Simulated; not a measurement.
Relaxation of C2H6N2O (11 atoms, charge 0, multiplicity 1), to a largest force component of 0.02 eV/Å in at most 50 steps.

Computed with an electronic-structure code, RKS PBE/def2-mTZVP.

```xyz
11
Properties=species:S:1:pos:R:3
C -1.340 0.385 0.812
N -0.274 -0.353 0.331
C 0.600 0.214 -0.535
N 1.631 -0.676 -0.950
O 0.654 1.371 -0.901
H -1.040 1.411 1.176
H -2.053 0.596 -0.027
H -0.117 -0.255 1.355
H -0.435 -1.313 0.200
H 2.303 -0.248 -1.453
H 1.872 -1.335 -0.223
```

Task: Where does it end, and by what steps?

Result: It converged. After 40 steps the energy has fallen by 3.046 eV; H11 moved furthest, 1.70 Å. Parted: N2–C3 (1.36 → 2.98 Å). Joined: C1–O5 (2.81 → 1.49 Å).

| step | energy less start (eV) | largest force component (eV/Å) | accepted |
| --- | --- | --- | --- |
| 0 | 0.0000 | 5.308 | yes |
| 2 | -1.1865 | 1.678 | yes |
| 4 | -1.4294 | 1.533 | yes |
| 6 | -1.7418 | 0.808 | yes |
| 8 | -1.8411 | 0.554 | yes |
| 10 | -1.8943 | 0.343 | yes |
| 12 | -1.9742 | 0.553 | yes |
| 14 | -2.0111 | 0.315 | yes |
| 16 | -2.0309 | 0.499 | yes |
| 18 | -2.0600 | 0.402 | yes |
| 20 | -2.1092 | 0.630 | yes |
| 22 | -2.4114 | 2.228 | yes |
| 24 | -2.7868 | 2.490 | no |
| 26 | -2.9494 | 0.189 | yes |
| 28 | -2.9637 | 0.152 | yes |
| 30 | -2.9711 | 0.073 | yes |
| 32 | -2.9928 | 0.656 | yes |
| 34 | -3.0060 | 0.569 | no |
| 36 | -3.0429 | 0.172 | yes |
| 38 | -3.0457 | 0.068 | yes |
| 40 | -3.0464 | 0.016 | yes |

```xyz
11
Properties=species:S:1:pos:R:3
C -0.927 0.641 0.323
N -1.284 -0.351 1.272
C 0.764 -0.460 -0.889
N 2.056 -0.427 -1.218
O 0.497 0.612 -0.124
H -1.038 1.646 0.748
H -1.541 0.536 -0.580
H -0.715 -0.281 2.120
H -1.140 -1.281 0.866
H 2.701 0.318 -0.917
H 2.428 -1.155 -1.817
```

Run time: 86 s on 2 threads of Arm Neoverse V2, on a shared host, peak memory 0.14 GiB.
